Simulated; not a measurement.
**C2H3FS: rigid scan of one bond length from a Python script**

How does the energy of C2H3FS change as one bond is stretched? Aim: a rigid scan of one bond length, for C2H3FS, run from a script.

All numbers are computed with an electronic-structure code, driven from Python. Level of theory: PBE+D4/def2-SVP.

**1. The system**

Bond lengths: F1–C2 1.402 Å, C2–C3 1.462 Å, C2–S4 1.745 Å, C3–S4 1.669 Å, C2–H5 1.068 Å, C3–H6 1.089 Å, C3–H7 1.115 Å. Angles: F1–C2–C3 114.9°, F1–C2–S4 117.8°, F1–C2–H5 113.8°, C3–C2–S4 62.0°, C3–C2–H5 120.8°, S4–C2–H5 118.1°, C2–C3–S4 67.4°, C2–C3–H6 119.2°, C2–C3–H7 120.8°, S4–C3–H6 116.2°, S4–C3–H7 116.0°, H6–C3–H7 110.8°, C2–S4–C3 50.6°.

No structure file is read: the coordinates are typed or built in the script.

**2. The script**

Input file scan_c2h3fs.py:

```python
"""Potential curve of C2H3FS along one bond."""

import dft as az
from ase import Atoms
import numpy as np

atoms = Atoms(["F", "C", "C", "S", "H", "H", "H"], positions=[
    [-1.264, -1.1596, 0.5973],
    [-0.7239, 0.0319, 0.0944],
    [0.7316, 0.0397, -0.039],
    [-0.0484, 0.0035, -1.5142],
    [-1.249, 0.9089, 0.4049],
    [1.2943, -0.8535, 0.2297],
    [1.3205, 0.9611, 0.1812],
])
c2h3fs = az.Crystal.molecule_from_ase(atoms)

symbols = [site.symbol for site in c2h3fs.cartesian_sites]
start = np.array([site.position_ang for site in c2h3fs.cartesian_sites])
axis = (start[4] - start[1]) / np.linalg.norm(start[4] - start[1])
moving = [4]
lengths, energies = [0.94, 0.983, 1.026, 1.068, 1.111, 1.154, 1.196, 1.261], []
for length in lengths:
    xyz = start.copy()
    xyz[moving] += (length - np.linalg.norm(start[4] - start[1])) * axis
    point = az.Crystal.molecule()
    for symbol, xyz in zip(symbols, xyz):
        point = point.atom(symbol, xyz.tolist())
    base = point.calculation().basis(gaussian="def2-SVP").functional("pbe", dispersion="d4")
    data = base.run(threads=1, backend="cpu").report
    energies.append(data["free_energy_ev"])
    print(f"r = {length:6.3f} A  E = {energies[-1]:.5f} eV  <S^2> = {abs(data['mean_field']['state']['spin_squared']):.3f}")

# quartic fit about the minimum
fit = np.polynomial.Polynomial.fit(lengths, np.array(energies) - min(energies), 4).convert()
roots = [r.real for r in fit.deriv().roots() if abs(r.imag) < 1e-9 and fit.deriv(2)(r.real) > 0]
r_e = min(roots, key=lambda r: abs(r - lengths[int(np.argmin(energies))]))
print(f"minimum of the fit at {r_e:.4f} A, force constant {fit.deriv(2)(r_e):.2f} eV/A^2")
```

**3. The calls as engine input**

The engine receives this input (first run):

```yaml
crystal:
  periodic: [false, false, false]
  atoms:
    - { symbol: F, position_ang: [-1.264, -1.1596, 0.5973] }
    - { symbol: C, position_ang: [-0.7239, 0.0319, 0.0944] }
    - { symbol: C, position_ang: [0.7316, 0.0397, -0.039] }
    - { symbol: S, position_ang: [-0.0484, 0.0035, -1.5142] }
    - { symbol: H, position_ang: [-1.185935996439279, 0.8035731458336465, 0.36760924946561824] }
    - { symbol: H, position_ang: [1.2943, -0.8535, 0.2297] }
    - { symbol: H, position_ang: [1.3205, 0.9611, 0.1812] }
basis:
  gaussian:
    orbitals: def2-SVP
hamiltonian:
  xc: pbe
  dispersion: d4
```

**4. Launch**

Command:

```sh
> python scan_c2h3fs.py
```

Log:

```text
r =  0.940 A  E = -15656.29244 eV  <S^2> = 0.000
r =  0.983 A  E = -15656.60262 eV  <S^2> = 0.000
r =  1.026 A  E = -15656.79213 eV  <S^2> = 0.000
r =  1.068 A  E = -15656.88519 eV  <S^2> = 0.000
r =  1.111 A  E = -15656.90641 eV  <S^2> = 0.000
r =  1.154 A  E = -15656.86914 eV  <S^2> = 0.000
r =  1.196 A  E = -15656.78906 eV  <S^2> = 0.000
r =  1.261 A  E = -15656.60313 eV  <S^2> = 0.000
minimum of the fit at 1.1032 A, force constant 32.88 eV/A^2
```

It took 10 s on 1 thread of Arm Neoverse V2, shared host; peak memory 0.18 GiB.

**5. What changed from run to run**

The engine's inputs for some of the other runs:

Run 3, against run 1:

```diff
@@ -8 +8 @@
-    - { symbol: H, position_ang: [-1.185935996439279, 0.8035731458336465, 0.36760924946561824] }
+    - { symbol: H, position_ang: [-1.2282073748369153, 0.8741730293886397, 0.39260498931034504] }
```

Run 6, against run 1:

```diff
@@ -8 +8 @@
-    - { symbol: H, position_ang: [-1.185935996439279, 0.8035731458336465, 0.36760924946561824] }
+    - { symbol: H, position_ang: [-1.2911229147775831, 0.9792519258425829, 0.4298079509397058] }
```

Run 8, against run 1:

```diff
@@ -8 +8 @@
-    - { symbol: H, position_ang: [-1.185935996439279, 0.8035731458336465, 0.36760924946561824] }
+    - { symbol: H, position_ang: [-1.343716373946735, 1.0670913158470512, 0.46090730167674954] }
```

Lines on the test bed's own set-up are left out of the output.

**6. The engine's runs**

From the records of these 8 runs:

| run | distance (Å) | energy from run 5 (eV) | SCF cycles | CPU time (s) |
| --- | --- | --- | --- | --- |
| 1 | 0.94 | 0.6140 | 16 | 1.3 |
| 2 | 0.98 | 0.3038 | 16 | 1.3 |
| 3 | 1.03 | 0.1143 | 16 | 1.1 |
| 4 | 1.07 | 0.0212 | 16 | 1.1 |
| 5 | 1.11 | 0.0000 | 16 | 1.1 |
| 6 | 1.15 | 0.0373 | 16 | 1.1 |
| 7 | 1.20 | 0.1173 | 16 | 1.3 |
| 8 | 1.26 | 0.3033 | 16 | 1.1 |

**7. Results**

| quantity | value |
| --- | --- |
| bond length at the fit's minimum | 1.1032 Å |
| runs compared | 8 |
| range of energy | 0.614 eV |
| lowest point, distance (Å) | 1.11 |

**Reading.** The lowest point, at 1.11, lies inside the range. The ends stand 0.614 and 0.303 eV above it. The distance scanned is the script's pair 1, 4. Caveats:
- The rest of the molecule is held rigid at a force-field or estimated start geometry, and the basis set is modest; single-reference methods fail as a bond breaks.
- The orbitals are restricted, so S² is zero by construction.
